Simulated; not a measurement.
**Molecular dynamics of ClH4NSi**

Input file:

```yaml
crystal:
  periodic: [false, false, false]
  atoms:
    - { symbol: Si, position_ang: [-0.157627, -0.10457, -0.041177] }
    - { symbol: Cl, position_ang: [0.303862, -0.229571, 2.015206] }
    - { symbol: H, position_ang: [1.152114, 0.16617, -0.696449] }
    - { symbol: H, position_ang: [-1.062776, 1.026624, -0.271449] }
    - { symbol: "N", position_ang: [-0.973147, -1.509289, -0.599232] }
    - { symbol: H, position_ang: [-1.921301, -1.636852, -0.314534] }
    - { symbol: H, position_ang: [-0.523382, -2.401609, -0.624464] }
basis:
  gaussian: { orbitals: def2-SVPD }
hamiltonian:
  xc: pbe0
  dispersion: d4
md:
  timestep: 0.5
  n_steps: 100
  ensemble: nve
  temperature: 400.0
  initial_velocities: maxwell_boltzmann
  seed: 798338
```

Command:

```bash
$ dft run input.yaml --threads 2 --pin off --max-ram 3072MiB --backend cpu --events-out ev --progress --plain --runs-dir out
```

It goes on from the last frame of an earlier run, with new velocities.

Output, in part (step lines, the closing report, with atoms numbered from 0):

```
md step     0: t =     0.00 fs  T =   400.0 K  F+E_penalty+E_count = -21941.23087219 eV  E_kin = 0.258520 eV  conserved = -21940.97235219 eV  (25 SCF iters)
md step    65: t =    32.50 fs  T =   299.1 K  F+E_penalty+E_count = -21941.16468857 eV  E_kin = 0.193307 eV  conserved = -21940.97138158 eV  (24 SCF iters)
md step    66: t =    33.00 fs  T =   313.1 K  F+E_penalty+E_count = -21941.17382854 eV  E_kin = 0.202328 eV  conserved = -21940.97150084 eV  (25 SCF iters)
md step    67: t =    33.50 fs  T =   320.6 K  F+E_penalty+E_count = -21941.17870882 eV  E_kin = 0.207233 eV  conserved = -21940.97147563 eV  (24 SCF iters)
md step    68: t =    34.00 fs  T =   322.7 K  F+E_penalty+E_count = -21941.17988409 eV  E_kin = 0.208558 eV  conserved = -21940.97132632 eV  (24 SCF iters)
md step    69: t =    34.50 fs  T =   322.6 K  F+E_penalty+E_count = -21941.17969422 eV  E_kin = 0.208496 eV  conserved = -21940.97119827 eV  (24 SCF iters)
md step    70: t =    35.00 fs  T =   323.2 K  F+E_penalty+E_count = -21941.18011854 eV  E_kin = 0.208881 eV  conserved = -21940.97123767 eV  (24 SCF iters)
md step    71: t =    35.50 fs  T =   323.8 K  F+E_penalty+E_count = -21941.18071408 eV  E_kin = 0.209296 eV  conserved = -21940.97141822 eV  (24 SCF iters)
[... lines left out ...]
Total energy: -21941.07937685 eV, -806.3197949016 hartree
Atom 0 at    -0.155565    -0.135062     0.012121 Å, force    -0.062583     0.401602    -1.886130 eV/Å
Atom 1 at     0.305310    -0.208701     2.000954 Å, force     0.149263     0.060434     0.760406 eV/Å
Atom 2 at     1.136411    -0.012724    -0.788769 Å, force    -0.451738    -0.023598     0.505680 eV/Å
Atom 3 at    -1.101036     0.997036    -0.306124 Å, force     0.368765    -0.026905     0.524365 eV/Å
Atom 4 at    -0.981564    -1.495721    -0.628111 Å, force     0.563173    -0.662666    -0.167586 eV/Å
Atom 5 at    -1.964736    -1.625322    -0.360444 Å, force     0.784193    -0.521284    -0.468220 eV/Å
Atom 6 at    -0.417422    -2.277587    -1.034015 Å, force    -1.351073     0.772418     0.731484 eV/Å
Dipole moment:    -0.153255    -0.227639    -0.247985 e Å
```

The steps, from the saved trajectory:

```csv
time (fs),T (K),potential energy less start (eV),conserved less start (meV/atom)
0,400,0.000,0.00
1.5,324,0.050,0.14
3,192,0.136,0.27
4.5,177,0.145,0.17
6,163,0.154,0.11
7.5,124,0.181,0.28
9,208,0.125,0.07
10.5,220,0.117,0.16
12,215,0.121,0.22
13.5,281,0.078,0.13
15,297,0.067,0.06
16.5,215,0.121,0.26
18,241,0.104,0.14
19.5,272,0.084,0.13
21,263,0.090,0.18
22.5,274,0.083,0.15
24,252,0.096,0.08
25.5,156,0.159,0.25
27,163,0.154,0.15
28.5,200,0.131,0.15
30,225,0.114,0.17
31.5,263,0.090,0.18
33,313,0.057,0.12
34.5,323,0.051,0.16
36,321,0.052,0.11
37.5,282,0.077,0.17
39,244,0.102,0.17
40.5,227,0.113,0.21
42,257,0.093,0.14
43.5,272,0.084,0.15
45,249,0.098,0.09
46.5,165,0.153,0.22
48,141,0.169,0.18
49.5,156,0.159,0.19
```

All steps were run. The conserved energy stayed within 0.29 meV per atom of its start (net change 0.2 meV per atom), so the integration is sound. A run of 0.05 ps of so small a system gives no equilibrium averages.

The same pairs are bonded in the first frame and the last. Pairs count as bonded within 1.25 times the sum of covalent radii (0.12 Å more for H–H).

Last frame:

```xyz
7
Properties=species:S:1:pos:R:3
Si -0.156 -0.135 0.012
Cl 0.305 -0.209 2.001
H 1.136 -0.013 -0.789
H -1.101 0.997 -0.306
N -0.982 -1.496 -0.628
H -1.965 -1.625 -0.360
H -0.417 -2.278 -1.034
```

Run time: 4.5 min on 2 threads of Intel(R) Xeon(R) Platinum 8259CL CPU @ 2.50GHz (Skylake/Cascade Lake), on a shared host, peak memory 0.22 GiB.
